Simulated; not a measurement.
Input file:

```yaml
crystal:
  periodic: [false, false, false]
  atoms:
    - {symbol: Ge, position_ang: [0.000000, 0.000000, 0.000000]}
    - {symbol: N, position_ang: [0.000000, 0.000000, 1.901100]}
basis:
  gaussian: {orbitals: def2-SVP}
total_charge: 1
magnetization: {spin_polarized: true, initial_magnetization: 2}
correlation: {method: mp2, electrons: outside_noble_gas}
```

```sh
$ dft run in.yaml --threads 1 --pin off --events-out ev --progress --plain --max-ram 2393MiB
```

The program prints:

```
456 factors; integrals over basis functions are off by at most 8.6e-4 eV
mean field evaluation 1: about -57925.8995 eV, gradient 3.6e1 eV
mean field evaluation 2: about -57925.9020 eV, gradient 3.6e1 eV
mean field evaluation 4: about -57934.8644 eV, gradient 4.9e0 eV
mean field evaluation 8: about -57935.7591 eV, gradient 1.3e0 eV
mean field evaluation 16: about -57936.1012 eV, gradient 5.1e-4 eV
mean field evaluation 32: about -57936.4036 eV, gradient 2.2e0 eV
mean field evaluation 64: about -57932.6700 eV, gradient 7.6e0 eV
mean field evaluation 96: about -57936.1011 eV, gradient 1.0e-1 eV
mean field evaluation 128: about -57936.4666 eV, gradient 1.5e-1 eV
mean field evaluation 160: about -57935.3180 eV, gradient 1.5e0 eV
mean field evaluation 192: about -57934.6800 eV, gradient 1.6e0 eV
mean field -57936.46870439 eV, -2129.1259541374 hartree, gradient 2.1e-6 eV, S^2 2.023221; 15 other end points of the search recorded, 0 dependent functions left out
15 core orbitals not correlated: weight in the atoms' cores, before any rotation towards them, 0.998 or more for the frozen orbitals, at most 0.002 for the correlated occupied ones
reference -57936.46870439 eV, -2129.1259541374 hartree; 5, 3 occupied and 26, 28 virtual orbitals, 456 factors
second order -3.94440817 eV of doubles, -0.00000000 eV of singles
Total energy: -57940.41311256 eV, -2129.2709084639 hartree
```

Ran on 1 thread of Arm Neoverse N1, shared host: 6.5 s wall, 0.19 GiB peak host memory.
